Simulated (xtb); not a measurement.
**GFN2-xTB run of C3H5NO (SMILES [C-]#[N+]COC)**

Wanted: a structure relaxation of C3H5NO. 

The calculation is run with xtb 6.7.1.

2 further runs of the same task are left out: 2 set aside as unsound or not needed.

## Step 1: The molecule

C3H5NO: 10 atoms, total charge 0, spin state singlet. As SMILES, `[C-]#[N+]COC`. All atoms were displaced at random from a relaxed shape. The run starts from this shape.

Bond lengths: C1–N2 1.182 Å, N2–C3 1.348 Å, C3–O4 1.463 Å, O4–C5 1.295 Å, C3–H6 1.085 Å, C3–H7 1.154 Å, C5–H8 1.120 Å, C5–H9 1.056 Å, C5–H10 1.133 Å. Some angles: C1–N2–C3 175.7°, N2–C3–O4 116.5°, C3–O4–C5 108.3°, N2–C3–H6 111.7°, N2–C3–H7 110.2°, O4–C3–H6 102.4°, O4–C3–H7 109.9°, O4–C5–H8 108.8°, O4–C5–H9 119.1°, O4–C5–H10 114.7°.

## Step 2: A structure relaxation at GFN2-xTB

Contents of xcontrol:

```
$opt
   hessian=lindh
$end
```

Contents of mol.xyz:

```xyz
10
C3H5NO
C     -2.155350    -0.698260     1.341700
N     -1.267050     0.009970     1.014050
C     -0.300340     0.827910     0.550840
O      0.095170     0.646310    -0.845550
C      0.665090    -0.510970    -0.959060
H     -0.611130     1.867240     0.570740
H      0.629190     0.772720     1.231920
H      1.002000    -0.645640    -2.019000
H      0.154900    -1.370910    -0.619510
H      1.658540    -0.604490    -0.422250
```

Started as:

```
$ xtb mol.xyz -I xcontrol -c 0 -o tight --gfn2 -P 1 > xtb.out 2> xtb.err
```

What it wrote:

```text
* xtb version 6.7.1
[...]
          :  # basis functions                  25          :
[...]
          :  # electrons                        28          :
[...]
          :  Hamiltonian                  GFN2-xTB          :
[...]
          :  net charge                          0          :
          :  unpaired electrons                  0          :
[...]
   *** convergence criteria satisfied after 12 iterations ***
[...]
   *** GEOMETRY OPTIMIZATION CONVERGED AFTER 12 ITERATIONS ***
[...]
   *** convergence criteria satisfied after 3 iterations ***
[...]
         ::                     SUMMARY                     ::
         :::::::::::::::::::::::::::::::::::::::::::::::::::::
         :: total energy             -15.869503409181 Eh    ::
         :: gradient norm              0.000495329764 Eh/a0 ::
         :: HOMO-LUMO gap              5.290614962249 eV    ::
         ::.................................................::
         :: SCC energy               -16.070983405603 Eh    ::
         :: -> isotropic ES            0.009969593909 Eh    ::
         :: -> anisotropic ES          0.001242745257 Eh    ::
         :: -> anisotropic XC          0.013863302114 Eh    ::
         :: -> dispersion             -0.004769694887 Eh    ::
         :: repulsion energy           0.201479996422 Eh    ::
         :: add. restraining           0.000000000000 Eh    ::
         :: total charge              -0.000000000000 e     ::
         :::::::::::::::::::::::::::::::::::::::::::::::::::::
[...]
        14        2.0000           -0.4207402             -11.4489 (HOMO)
        15                         -0.2263136              -6.1583 (LUMO)
[...]
     #   Z          covCN         q      C6AA      α(0)
     1   6 C        0.912    -0.130    39.597    10.531
     2   7 N        1.820    -0.021    22.347     7.004
     3   6 C        3.637     0.150    18.501     6.188
     4   8 O        1.702    -0.300    19.001     5.885
     5   6 C        3.651     0.038    20.240     6.461
     6   1 H        0.924     0.075     2.034     2.230
     7   1 H        0.922     0.045     2.385     2.415
     8   1 H        0.925     0.066     2.126     2.280
     9   1 H        0.924     0.042     2.416     2.431
    10   1 H        0.924     0.034     2.533     2.489
[...]
molecular dipole:
                 x           y           z       tot (Debye)
 q only:        0.693       0.125       0.003
   full:        1.028       0.303       0.005       2.723
molecular quadrupole (traceless):
[...]
          | TOTAL ENERGY              -15.869503409181 Eh   |
          | GRADIENT NORM               0.000495329764 Eh/α |
          | HOMO-LUMO GAP               5.290614962249 eV   |
           -------------------------------------------------
[...]
```

Standard error:

```text
normal termination of xtb
```

Run time: 0.095 s. Hardware: 1 thread of Intel Xeon at 2.70GHz, shared host.

The path in brief:

```csv
step,energy from the first frame kept (eV)
0,0.0000
1,-0.4416
2,-0.5669
3,-0.5782
4,-0.5801
5,-0.5804
6,-0.5807
7,-0.5808
8,-0.5810
9,-0.5811
10,-0.5812
11,-0.5812
```

After the run. Bond lengths: C1–N2 1.163 Å, N2–C3 1.408 Å, C3–O4 1.393 Å, O4–C5 1.412 Å, C3–H6 1.096 Å, C3–H7 1.105 Å, C5–H8 1.087 Å, C5–H9 1.095 Å, C5–H10 1.097 Å. Some angles: C1–N2–C3 177.2°, N2–C3–O4 112.9°, C3–O4–C5 114.2°, N2–C3–H6 108.5°, N2–C3–H7 107.5°, O4–C3–H6 106.4°, O4–C3–H7 111.6°, O4–C5–H8 106.0°, O4–C5–H9 111.5°, O4–C5–H10 110.9°.

## Step 3: What came out

Level: GFN2-xTB.

| quantity | value |
| --- | --- |
| total energy at the end | -15.86950 Eh |
| dipole moment | 2.72 D |
| HOMO energy | -11.45 eV |
| LUMO energy | -6.16 eV |
| HOMO–LUMO gap | 5.29 eV |
| dispersion energy | -12.52 kJ/mol |
| mean polarisability (D4 model) | 47.9 bohr³ |

**Reading.** At the final geometry: Bond lengths: C1–N2 1.163 Å, N2–C3 1.408 Å, C3–O4 1.393 Å, O4–C5 1.412 Å, C3–H6 1.096 Å, C3–H7 1.105 Å, C5–H8 1.087 Å, C5–H9 1.095 Å, C5–H10 1.097 Å. Some angles: C1–N2–C3 177.2°, N2–C3–O4 112.9°, C3–O4–C5 114.2°, N2–C3–H6 108.5°, N2–C3–H7 107.5°, O4–C3–H6 106.4°, O4–C3–H7 111.6°, O4–C5–H8 106.0°, O4–C5–H9 111.5°, O4–C5–H10 110.9°. The optimisation took 12 steps and changed the energy by -0.581 eV. Mulliken charges run from -0.30 on O4 to +0.15 on C3.
